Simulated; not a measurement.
Born–Oppenheimer molecular dynamics of C2H3S (6 atoms, charge 1, multiplicity 1). It starts from a relaxed structure.

Level of theory: RKS revPBE-D4/def2-SVP.

| Item | Value |
| --- | --- |
| ensemble | NVT, Nosé–Hoover chain |
| time step | 0.5 fs |
| steps asked | 250 |
| set temperature | 300 K |
| thermostat | time constant 100 fs, chain length 3 (defaults) |
| seed | 237494 |

First frame:

```xyz
6
Properties=species:S:1:pos:R:3
C -0.746 0.284 -0.707
C 0.051 0.035 0.292
S 0.918 -0.179 1.636
H -1.564 -0.418 -0.974
H -0.613 1.192 -1.331
H 1.953 -0.914 1.083
```

(1) What does the run give?

(2) What happens to the structure?

(3) How do temperature and energy run in time?

Answers

(1) The run went to its last step.

```json
{"steps done": "250", "time covered": "125 fs", "mean temperature over the second half": "196 K", "spread of the potential energy over the second half": "4.3 meV per atom", "mean potential energy of the second half above the start": "16.2 meV per atom"}
```

The conserved energy stayed within 0.091 meV per atom of its start (net change 0.087 meV per atom), so the integration is sound. The mean temperature of the second half is 35 % below the set value. A run of 0.12 ps of so small a system gives no equilibrium averages. Limits of this set-up: the dipole of an ion depends on the origin.

(2) The same pairs are bonded in the first frame and the last. Pairs count as bonded within 1.25 times the sum of covalent radii (0.12 Å more for H–H). Another seed would give other details.

(3) 
```
time (fs)  T (K)  potential energy less start (eV)  conserved less start (meV/atom)
      0.0    300                             0.000                             0.00
      6.0    109                             0.099                             0.04
     12.0     83                             0.113                             0.05
     18.0    200                             0.053                             0.04
     24.0    200                             0.054                             0.05
     30.0     77                             0.119                             0.07
     36.0    115                             0.101                             0.06
     42.0    224                             0.047                             0.04
     48.0    156                             0.084                             0.04
     54.0    160                             0.084                             0.03
     60.0    133                             0.101                             0.05
     66.0    246                             0.047                             0.03
     72.0    131                             0.111                             0.06
     78.0    137                             0.111                             0.07
     84.0    196                             0.086                             0.06
     90.0    204                             0.087                             0.05
     96.0    179                             0.107                             0.05
    102.0    206                             0.098                             0.05
    108.0    269                             0.073                             0.04
    114.0    112                             0.161                             0.09
    120.0    263                             0.089                             0.07
```

The run took 11 min on 1 CPU thread of a shared host.
